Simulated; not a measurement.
## 1,1-elimination

Start structure (CH$_{6}$AlN, closed shell), relaxed at PBE0-D4/def2-TZVP:

```
9
angstrom
Al -1.6172 -0.2363 0.0194
N 0.0004 0.3377 0.4419
C 1.2604 0.0395 -0.2041
H -1.7469 -1.2072 -1.2260
H -2.8262 0.2601 0.9143
H 0.1178 0.9579 1.2297
H 1.9674 -0.4585 0.4702
H 1.7515 0.9384 -0.5954
H 1.0927 -0.6317 -1.0500
```

The step: CH₆AlN ([CH3][NH][AlH2]) → CH₅N ([CH3][NH2]) + AlH (still joined by a long Al–N bond); bonds formed: N2–H4; bonds broken: Al1–H4; bonds weakened to dative contacts: Al1–N2. Computed with an electronic-structure code (basis: def2-TZVPP and def2-QZVPP); correlated methods freeze the cores. Extrapolation: Hartree–Fock as exp(−7.88 √X), correlation as X^−2.97. Energies below are by CCSD(T) at an estimated basis limit (MP2 extrapolated from triple and quadruple zeta, plus CCSD(T) − MP2 in triple zeta).

(1) What are the electronic barrier and the energy of the step, from the start structure to the end structure? (An estimate is asked for; the value comes from the calculation.)

The T1 diagnostic stays at or below 0.017. The restricted Hartree–Fock reference is unstable towards an unrestricted one at one or more of these structures. A large double-excitation amplitude points to some diradical character; no triplet was computed.

Results:

(1) By the calculation: Barrier 3.041 eV; step energy 1.433 eV (uphill); reverse barrier, their difference, 1.608 eV. Barrier and step energy count from the start structure, the reverse barrier from the end structure.

The saddle point: One imaginary mode of 1434i cm⁻¹.
```tsv
pair	start (Å)	saddle (Å)	end (Å)
N2–H4	2.87	1.47	1.02
Al1–N2	1.77	1.91	2.19
Al1–H4	1.58	1.68	2.64
```

Zero-point energy (harmonic, PBE0-D4): ZPE is 1.843 eV at the start and 1.787 eV at the saddle, so the barrier goes from 3.041 to 2.986 eV.

First-order rate constant out of the start structure at 698 K by transition-state theory, with harmonic vibrational free energies alone and no tunnelling: ΔA‡ = 3.034 eV, so k = (kB T/h) exp(−ΔA‡/kB T) ≈ 10^-9 s⁻¹ (an order of magnitude at best: rotation, the number of equivalent paths and anharmonicity are left out).

Labels in which every atom is bracketed show which atoms are joined, not bond orders.

For scale, one of the runs: CCSD(T)/def2-TZVPP, 188 basis functions, launched by `dft run in.yaml --threads 2 --pin off --events-out ev --progress --plain --max-ram 4352MiB`. The run took 29 s on 2 CPU threads of an Intel Xeon Platinum 8488C (shared host), with 1.9 GiB of host memory at its peak.
